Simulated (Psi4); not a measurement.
**C2ClF3 (chlorotrifluoroethylene) at HSE06/cc-pVDZ**

Aim: the vertical singlet–triplet gap of C2ClF3 (chlorotrifluoroethylene) at HSE06/cc-pVDZ, from 2 runs. 

The calculation is run with Psi4 1.11.

2 further runs of the same task are left out: 2 set aside as unsound or not needed.

## (1) Starting point

The species is C2ClF3 (6 atoms), meant as a singlet with charge 0. As SMILES, `FC(F)=C(F)Cl`. Geometry: relaxed at PBE0-D4/def2-TZVP.

Bond lengths: F1–C2 1.308 Å, C2–F3 1.307 Å, C2–C4 1.324 Å, C4–F5 1.324 Å, C4–Cl6 1.693 Å. Angles: F1–C2–F3 112.6°, F1–C2–C4 123.3°, F3–C2–C4 124.1°, C2–C4–F5 120.3°, C2–C4–Cl6 123.9°, F5–C4–Cl6 115.8°.

## (2) Energy and gradient at HSE06/cc-pVDZ

c2clf3.json reads:

```json
{
 "schema_name": "qcschema_input",
 "schema_version": 1,
 "molecule": {
  "schema_name": "qcschema_molecule",
  "schema_version": 2,
  "symbols": ["F", "C", "F", "C", "F", "Cl"],
  "geometry": [1.42670543, -3.09699656, 0.22956393, -0.16019208, -1.21360101, 0.45003828, -2.2135118, -1.84218062, 1.66925178, 0.28175817, 1.07202273, -0.46759383, 2.41609044, 1.55331708, -1.68257435, -1.75088795, 3.52745727, -0.19864801],
  "molecular_charge": 0,
  "molecular_multiplicity": 1,
  "fix_symmetry": "c1",
  "fix_com": true,
  "fix_orientation": true
 },
 "driver": "gradient",
 "model": {
  "method": "hse06",
  "basis": "cc-pVDZ"
 },
 "keywords": {
  "puream": true,
  "e_convergence": 1e-09,
  "d_convergence": 1e-08,
  "scf_type": "pk",
  "dft_radial_points": 99,
  "dft_spherical_points": 590
 }
}
```

Command:

```
psi4 --qcschema c2clf3.json -n 1 --memory 2200MB
```

stdout, cut to the lines that bear on the results:

```text
[...]
  Running in c1 symmetry.
[...]
  Nuclear repulsion =  295.745276202135244
[...]
  Multiplicity = 1
[...]
  Nalpha       = 28
  Nbeta        = 28
[...]
    Number of basis functions: 88
[...]
   @RKS iter   1:  -835.38705516412472    5.65906e-02   3.92647e-03 ADIIS/DIIS
[...]
   @RKS iter  11:  -835.43700370582019   -3.13776e-11   8.32580e-09 DIIS
[...]
    Orbital Energies [Eh]
    ---------------------
    Doubly Occupied:
       1A   -101.742517     2A    -24.832235     3A    -24.830387
       4A    -24.816198     5A    -10.403102     6A    -10.367117
       7A     -9.553155     8A     -7.286340     9A     -7.276015
      10A     -7.275849    11A     -1.335034    12A     -1.286556
      13A     -1.273340    14A     -0.919882    15A     -0.794183
      16A     -0.661407    17A     -0.611886    18A     -0.598089
      19A     -0.555862    20A     -0.524878    21A     -0.495363
      22A     -0.479213    23A     -0.467394    24A     -0.448609
      25A     -0.421743    26A     -0.373777    27A     -0.350886
      28A     -0.250253
[...]
  @RKS Final Energy:  -835.43700370582019
   => Energetics <=
    Nuclear Repulsion Energy =            295.7452762021352441
    One-Electron Energy =               -1743.3027973451812613
    Two-Electron Energy =                 666.0234438063970401
    DFT Exchange-Correlation Energy =     -53.9029263691712686
    Empirical Dispersion Energy =           0.0000000000000000
    VV10 Nonlocal Energy =                  0.0000000000000000
    Total Energy =                       -835.4370037058201888
[...]
 Multipole Moments:
 ------------------------------------------------------------------------------------
     Multipole            Electronic (a.u.)      Nuclear  (a.u.)        Total (a.u.)
 ------------------------------------------------------------------------------------
 L = 1.  Multiply by 2.5417464519 to convert [e a0] to [Debye]
 Dipole X            :         14.2504172          -14.3721420           -0.1217248
 Dipole Y            :        -28.6447664           28.6445630           -0.0002034
 Dipole Z            :          1.5971701           -1.5361772            0.0609929
 Magnitude           :                                                    0.1361510
[...]
  -Total Gradient:
     Atom            X                  Y                   Z
    ------   -----------------  -----------------  -----------------
       1       -0.004003733945     0.004125923266     0.000743540011
       2        0.001279441849     0.001741669067    -0.001167444273
       3        0.005079724976     0.001113622565    -0.002883083707
       4       -0.003421215984     0.000771256186     0.001483047710
       5       -0.004613059969    -0.001505263678     0.002765501231
       6        0.005671412295    -0.006238476786    -0.000940487756
[...]
```

The result, in JSON:

```text
{
 "driver": "gradient",
 "model": {
  "method": "hse06",
  "basis": "cc-pVDZ"
 },
 "success": true,
 "return_result": [-0.0040037339451620135, 0.004125923266328768, 0.000743540010768047, 0.00127944184945784, 0.0017416690673457275, -0.001167444273404903, 0.005079724976000455, 0.0011136225646710546, -0.0028830837070502047, -0.0034212159838908907, 0.0007712561855621886, 0.0014830477099527437, -0.004613059969037436, -0.0015052636777920653, 0.0027655012307635507, 0.005671412294892847, -0.006238476785743935, -0.0009404877563284515],
 "properties": {
  "calcinfo_nbasis": 88,
  "calcinfo_nmo": 88,
  "calcinfo_nalpha": 28,
  "calcinfo_nbeta": 28,
  "calcinfo_natom": 6,
  "nuclear_repulsion_energy": 295.74527620213524,
  "return_energy": -835.4370037058202,
  "return_gradient": [-0.0040037339451620135, 0.004125923266328768, 0.000743540010768047, 0.00127944184945784, 0.0017416690673457275, -0.001167444273404903, 0.005079724976000455, 0.0011136225646710546, -0.0028830837070502047, -0.0034212159838908907, 0.0007712561855621886, 0.0014830477099527437, -0.004613059969037436, -0.0015052636777920653, 0.0027655012307635507, 0.005671412294892847, -0.006238476785743935, -0.0009404877563284515],
  "scf_one_electron_energy": -1743.3027973451813,
  "scf_two_electron_energy": 666.023443806397,
  "scf_xc_energy": -53.90292636917127,
  "scf_dipole_moment": [-0.1217248189594784, -0.00020339359630838771, 0.06099290878466013],
  "scf_total_energy": -835.4370037058202,
  "scf_total_gradient": [-0.0040037339451620135, 0.004125923266328768, 0.000743540010768047, 0.00127944184945784, 0.0017416690673457275, -0.001167444273404903, 0.005079724976000455, 0.0011136225646710546, -0.0028830837070502047, -0.0034212159838908907, 0.0007712561855621886, 0.0014830477099527437, -0.004613059969037436, -0.0015052636777920653, 0.0027655012307635507, 0.005671412294892847, -0.006238476785743935, -0.0009404877563284515],
  "scf_iterations": 11
 }
}
```

It took 37 s on 1 thread of AMD EPYC 9R45 (Zen 5), shared host; peak memory 1.2 GiB.

## (3) The triplet: the energy at UHSE06/cc-pVDZ

c2clf3.dat reads:

```
memory 2200 MB

molecule m {
  0 3
  F      0.754980    -1.638860     0.121480
  C     -0.084770    -0.642210     0.238150
  F     -1.171340    -0.974840     0.883330
  C      0.149100     0.567290    -0.247440
  F      1.278540     0.821980    -0.890380
  Cl    -0.926530     1.866650    -0.105120
  units angstrom
  symmetry c1
}

set globals {
  reference            uks
  puream               true
  e_convergence        1e-09
  d_convergence        1e-08
  scf_type             pk
  dft_radial_points    99
  dft_spherical_points 590
  maxiter              100
}

E, wfn = energy('hse06/cc-pVDZ', return_wfn=True)
oeprop(wfn, 'DIPOLE', 'WIBERG_LOWDIN_INDICES', 'MAYER_INDICES', title='HSE06')
```

Command:

```
psi4 -i c2clf3.dat -o c2clf3.out -n 1
```

c2clf3.out, cut to the lines that bear on the results:

```text
[...]
  Running in c1 symmetry.
[...]
  Nuclear repulsion =  295.745276287558966
[...]
  Multiplicity = 3
[...]
  Nalpha       = 29
  Nbeta        = 27
[...]
    Number of basis functions: 88
[...]
   @UKS iter   1:  -835.19181471648255    2.51831e-01   4.38412e-03 DIIS/ADIIS
[...]
   @UKS iter  15:  -835.27401399975815   -5.91172e-12   9.59655e-09 DIIS
[...]
   @S^2 Observed:                2.007693016E+00
[...]
    Orbital Energies [Eh]
    ---------------------
    Alpha Occupied:
       1A   -101.752408     2A    -24.827485     3A    -24.822999
       4A    -24.822010     5A    -10.365827     6A    -10.358647
       7A     -9.561640     8A     -7.293812     9A     -7.286452
      10A     -7.284303    11A     -1.326769    12A     -1.294986
      13A     -1.265521    14A     -0.930475    15A     -0.812531
      16A     -0.659745    17A     -0.610356    18A     -0.596627
      19A     -0.574479    20A     -0.530217    21A     -0.516446
      22A     -0.474846    23A     -0.471308    24A     -0.440009
      25A     -0.428419    26A     -0.393777    27A     -0.356223
      28A     -0.294416    29A     -0.087942
    Alpha Virtual:
[...]
  @UKS Final Energy:  -835.27401399975815
   => Energetics <=
    Nuclear Repulsion Energy =            295.7452762875589656
    One-Electron Energy =               -1743.2609734290956567
    Two-Electron Energy =                 666.1871619653587686
    DFT Exchange-Correlation Energy =     -53.9454788235801814
    Empirical Dispersion Energy =           0.0000000000000000
    VV10 Nonlocal Energy =                  0.0000000000000000
    Total Energy =                       -835.2740139997581537
[...]
 Multipole Moments:
 ------------------------------------------------------------------------------------
     Multipole            Electronic (a.u.)      Nuclear  (a.u.)        Total (a.u.)
 ------------------------------------------------------------------------------------
 L = 1.  Multiply by 2.5417464519 to convert [e a0] to [Debye]
 Dipole X            :          0.3611186           -0.4576464           -0.0965278
 Dipole Y            :         -0.7807686            0.9612407            0.1804722
 Dipole Z            :          0.0570852           -0.0638291           -0.0067439
 Magnitude           :                                                    0.2047762
[...]
```

Run time: 29 s. Hardware: 1 thread of AMD EPYC 9R45 (Zen 5), shared host; peak memory 1.2 GiB.

## (4) Outcome

At HSE06/cc-pVDZ:

| quantity | value |
| --- | --- |
| singlet: total energy | -835.43700 Eh |
| singlet: dipole moment | 0.35 D |
| singlet: HOMO energy | -6.81 eV |
| singlet: LUMO energy | 0.19 eV |
| singlet: HOMO–LUMO gap | 7.00 eV |
| singlet: largest force on an atom | 0.436 eV/Å |
| triplet: total energy | -835.27401 Eh |
| triplet: dipole moment | 0.52 D |
| triplet: HOMO energy (highest over α and β) | -2.39 eV |
| triplet: ⟨S²⟩ | 2.008 |
| vertical energy of the triplet above the singlet | 4.435 eV |

At this shape the triplet lies 4.44 eV (428 kJ/mol) above the singlet. The largest force (singlet) is 0.44 eV/Å: the shape isn't a stationary point for this species at this level.
